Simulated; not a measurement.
Run this with the Python package of the program (0.2.0) and show what comes out.

The script, `c5h6o_conformers.py`:
```python
"""Conformer energies of C5H6O."""

import dft as az
from rdkit import Chem
from rdkit.Chem import AllChem

rd = Chem.AddHs(Chem.MolFromSmiles("C#CCC(C)=O"))
ids = list(AllChem.EmbedMultipleConfs(rd, numConfs=20, randomSeed=223, pruneRmsThresh=0.4))
field = [energy for _, energy in AllChem.MMFFOptimizeMoleculeConfs(rd)]
distinct = {round(e, 2): i for i, e in zip(ids, field)}
chosen = sorted(distinct.items())[:4]
found = []
for force_field, index in chosen:
    molecule = az.Crystal.molecule()
    for atom, xyz in zip(rd.GetAtoms(), rd.GetConformer(index).GetPositions()):
        molecule = molecule.atom(atom.GetSymbol(), xyz.round(5).tolist())
    model = (
        molecule.calculation()
        .basis(gaussian="cc-pVDZ")
        .functional("r2SCAN")
        .accuracy("medium")
    )
    found.append(model.run(threads=1).report["free_energy_ev"])
print("conformer   MMFF (kcal/mol)   this level (kJ/mol)")
for (force_field, index), e in zip(chosen, found):
    print(f"{index:9d} {force_field - chosen[0][0]:17.2f} {96.485332 * (e - min(found)):17.3f}")
```

```console
$ python c5h6o_conformers.py
conformer   MMFF (kcal/mol)   this level (kJ/mol)
        2              0.00             0.000
        3              1.27             3.674
```

What to keep in mind:
- These settings explore the input space; basis and method may be short of convergence.
- The conformers keep their force-field geometries.
- The whole script took 11 s on 1 thread of Arm Neoverse V2, on a shared host, peak memory 0.29 GiB.
